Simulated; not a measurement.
This geometry of C$_{3}$H$_{4}$F$_{2}$ (9 atoms, charge 0, multiplicity 1) is a first-order saddle point.

Computed with RKS PBE-D4/def2-SVP.

```xyz
9
Properties=species:S:1:pos:R:3
C -0.156 -0.786 -0.831
C 0.437 0.323 -0.019
F 1.581 0.860 -0.503
C -0.057 0.824 1.127
F -1.194 0.323 1.651
H -1.180 -0.536 -1.178
H -0.228 -1.727 -0.248
H 0.480 -0.969 -1.716
H 0.405 1.641 1.701
```

Question: Which two structures does it join? (They come from a converged band through this point; their orientation in space is the band's.)

Answer: No bond is made or broken. The dihedral H6–C1–C2–F3 goes from -180 to -59°. The two ends are copies of one structure, up to a mirror image or an exchange of like atoms.

First end point:

```xyz
9
Properties=species:S:1:pos:R:3
C -0.082 -0.910 -0.711
C 0.481 0.195 0.109
F 1.829 0.313 0.067
C -0.200 1.070 0.873
F -1.543 1.017 0.966
H -1.184 -0.928 -0.620
H 0.322 -1.890 -0.382
H 0.189 -0.784 -1.780
H 0.276 1.870 1.460
```

Last end point:

```xyz
9
Properties=species:S:1:pos:R:3
C -0.221 -0.702 -0.891
C 0.353 0.387 -0.057
F 1.249 1.183 -0.687
C 0.078 0.655 1.233
F -0.803 -0.091 1.928
H -0.744 -0.285 -1.777
H -0.940 -1.298 -0.299
H 0.580 -1.374 -1.267
H 0.537 1.480 1.799
```

Question: How far does it lie above each of them?

Answer: 0.079 eV above the first and 0.079 eV above the second. This is the barrier of this one path; another mechanism may lie lower.

Time of the run: 2.4 min on 1 thread of Arm Neoverse N1, on a shared host, peak memory 0.12 GiB.
